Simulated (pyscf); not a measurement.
Thermochemistry of product channels of F–C(F)(SiH₃)–O–SiH₃ (SMILES FC(F)([SiH3])O[SiH3]) + H• (SMILES [H]) on the doublet surface, in kJ/mol, from ωB97M-D3(BJ)/def2-TZVP energies (ideal gas, 1 atm, RRHO with modes under 100 cm⁻¹ raised to 100, one conformer, R ln 2 for chiral ones without a mode under 150 cm⁻¹). Structures and frequencies: ωB97X-D3(BJ)/def2-SVP in PySCF.

```tsv
products	ΔE	ΔH(298 K)	ΔG(900 K)	ΔG(1200 K)
F–CH(F)–SiH₃ (SMILES FC(F)[SiH3]) + •O–SiH₃ (SMILES [O][SiH3])	+27.3	+40.8	-13.3	-26.2
F–C•(SiH₃)–O–SiH₃ (SMILES F[C]([SiH3])O[SiH3]) + HF (SMILES F)	?	-74.6	-119.5	?
```

Some entries are withheld; supply them.


- F–C•(SiH₃)–O–SiH₃ (SMILES F[C]([SiH3])O[SiH3]) + HF (SMILES F), ΔE: -87.8
- F–C•(SiH₃)–O–SiH₃ (SMILES F[C]([SiH3])O[SiH3]) + HF (SMILES F), ΔG(1200 K): -131.8

The channel to F–CH(F)–SiH₃ + •O–SiH₃ turns favourable between 298 and 1200 K (ΔG from +20.1 kJ/mol to -26.2 kJ/mol).

These are energies of the channels, which say nothing of barriers. F–C(F)(SiH₃)–O–SiH₃ lies 331.8 kJ/mol over its isomer F–CH₂–SiH₂–O–SiH₂–F (electronic energy, ωB97M-D3(BJ)). •O–SiH₃ lies 104.0 kJ/mol over its isomer HO–SiH₂• (electronic energy, ωB97M-D3(BJ)). The orbital near-degeneracy of the XH₃O or XH₃S radical is left out.
